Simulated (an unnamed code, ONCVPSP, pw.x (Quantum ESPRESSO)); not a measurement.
Equation-of-state test of one ONCV potential (Ra)

ONCVPSP 4.0.1.1 (patched build) input, shortened (lines: element, Z, core and valence counts, functional; n l f; lmax; l rc ep ncon nbas qcut; lloc lpopt rc5 dvloc0; l nproj debl; icmod fcfact rcfact), PBE, scalar-relativistic:

```
  Ra 88.00   13    4        4      upf
    1    0    2.00
    2    0    2.00
    2    1    6.00
    3    0    2.00
    3    1    6.00
    3    2   10.00
    4    0    2.00
    4    1    6.00
    4    2   10.00
    4    3   14.00
    5    0    2.00
    5    1    6.00
    5    2   10.00
    6    0    2.00
    6    1    6.00
    6    2    1.00
    7    0    1.00
    2
    0    3.25    0.00    3    6    4.70
    1    2.90    0.00    4    8    5.60
    2    4.00    0.00    4    8    2.70
    4    5    2.70    3.00
    0    2    2.70
    1    1    2.00
    2    2    3.90
    0    0.00    0.00
```

Atomic tests: cutoffs needed: 8.0 Ha and 10 Ha (the cutoffs (Ha) at which the residual kinetic energy of the hardest occupied pseudo-wave falls to 1 and 0.1 mHa per electron); ghost test: no bound ghost flagged; GHOST(+) flagged for d at 105.9 eV; configuration tests: 1 of 4 tests not solved or not reliable.

Crystal test: fcc Ra in pw.x 7.5, no spin, 9³ k-points, Fermi–Dirac smearing 0.01 Ry, cutoffs 35/140 Ry. The reference is all-electron LAPW (unnamed code) with the same functional, mesh and smearing; V0 and B0 come from Birch–Murnaghan fits to the pressures at five volumes. Errors are pseudo minus all-electron; Δ is the rms difference of the E(V) curves that follow from these fits, minima aligned, over ±6 % about the mean V0. Mesh and smearing are coarse, so the numbers serve the comparison and aren't converged zero-temperature values; the lattice is a test structure that the element need not adopt.

The all-electron pressure does not pass through zero within these volumes, so pressures are compared.

Task: How far does the potential miss the all-electron equation of state?

Result: mean pressure error (GPa): +0.76. This is a poor potential for the solid. Atomic configuration tests: 1 of 4 tests not solved or not reliable.

```json
{"V (Å³/atom)": "64.820", "P all-electron (GPa)": "0.85", "P pseudo (GPa)": "1.76"}
{"V (Å³/atom)": "66.526", "P all-electron (GPa)": "0.60", "P pseudo (GPa)": "1.43"}
{"V (Å³/atom)": "68.232", "P all-electron (GPa)": "0.38", "P pseudo (GPa)": "1.14"}
{"V (Å³/atom)": "69.938", "P all-electron (GPa)": "0.19", "P pseudo (GPa)": "0.87"}
{"V (Å³/atom)": "71.644", "P all-electron (GPa)": "0.01", "P pseudo (GPa)": "0.63"}
```

Task: At the middle volume, how do free energy and pressure move when the wave cutoff is lowered (ecutrho kept at four times it)?

Result:

```csv
cutoff (Ry),shift of F (meV/atom),shift of P (GPa)
16,+158.9,-1.80
21,+11.5,-0.22
28,+0.1,-0.00
```

The run at the middle volume (35 k-points, 7 iterations) took about 9.6 s on one core of a shared host (Neoverse-V1, 64 threads, 503 GiB, load 44).
